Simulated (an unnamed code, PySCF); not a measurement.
System: C2H8NSi, charge 0, multiplicity 2. It need not be the lowest isomer of its formula. 
Structure (B3LYP-D3(BJ)/def2-TZVP (unnamed code) minimum search):
```
Si
N 1 1.7395
H 2 1.0096 1 119.44
H 2 1.0096 3 110.08 1 -143.82
C 1 1.8856 2 106.97 3 169.40
H 5 1.0915 1 110.74 2 179.83
H 5 1.0917 6 107.67 1 122.14
H 5 1.0945 6 108.46 7 116.89
C 1 1.8856 2 106.97 3 50.14
H 9 1.0915 1 110.74 2 -179.83
H 9 1.0917 10 107.67 1 -122.14
H 9 1.0945 10 108.46 11 -116.89
```
Charge 0, spin multiplicity 2.


Property: enthalpy of formation at 298 K (from the atomisation energy, B3LYP-D3(BJ)/def2-TZVP harmonic zero-point and thermal terms from PySCF, and the atoms' enthalpies of formation in the G2/97 table, which holds older values for B and Si; no spin-orbit terms, and no core term in the frozen-core levels), in kcal/mol. Cores are frozen in the correlated levels unless marked. UHF or UKS for open shells. Spin-orbit coupling is left out. Non-relativistic. The coupled-cluster limit lacks core correlation, which all-electron functionals hold. Basis-set limits of correlation are two-point, X^-3; Hartree-Fock from the larger set.

| level | program | enthalpy of formation at 298 K (kcal/mol) |
|---|---|---|
| PBE/def2-TZVPD | unnamed code | -12.5 |
| BLYP-D3(BJ)/def2-TZVPD | unnamed code + dftd3 | -1.9 |

**Question.** Estimate the value at CCSD(T)/CBS(cc-pV(T+d)Z,cc-pV(Q+d)Z) as computed with the unnamed code.

**Answer.** -2.3 kcal/mol
